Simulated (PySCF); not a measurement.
Atoms are numbered as in `[CH3:1][C:2](=[S:3])[CH:4]([CH3:5])[CH3:6]`; H(Xn) means a hydrogen on atom n.

Geometry: GFN2-xTB; GIAO absolute shieldings from PySCF 2.14, gas phase, non-relativistic, averaged over equivalent atoms.

At PBE0/3-21G (78 basis functions, 11 s wall time on 1 thread of an Intel Xeon Platinum 8259CL, shared host):
| atoms | σ (ppm) |
| --- | --- |
| C2 | -38.6 |
| C4 | 158.2 |
| C1 | 173.7 |
| C5/C6 | 186.4 |
| S3 | -274.8 |
| H(C4) | 29.58 |
| H(C1) | 29.94 |
| H(C5)/H(C6) | 31.73 |

Question: Predict the values at HSE06/aug-pcSseg-1 on the same geometry.

Answer: 
| atoms | σ at HSE06/aug-pcSseg-1 | change |
| --- | --- | --- |
| C2 | -102.7 | -64.1 |
| C4 | 127.2 | -31.0 |
| C1 | 149.1 | -24.6 |
| C5/C6 | 161.3 | -25.1 |
| S3 | -457.6 | -182.8 |
| H(C4) | 27.89 | -1.69 |
| H(C1) | 28.63 | -1.31 |
| H(C5)/H(C6) | 30.34 | -1.39 |

The largest change is at S3 (thione sulfur). Cost: 253 basis functions, 120 s wall time on 1 thread of an Intel Xeon Platinum 8259CL, shared host. The order of the carbon signals is the same at both levels.
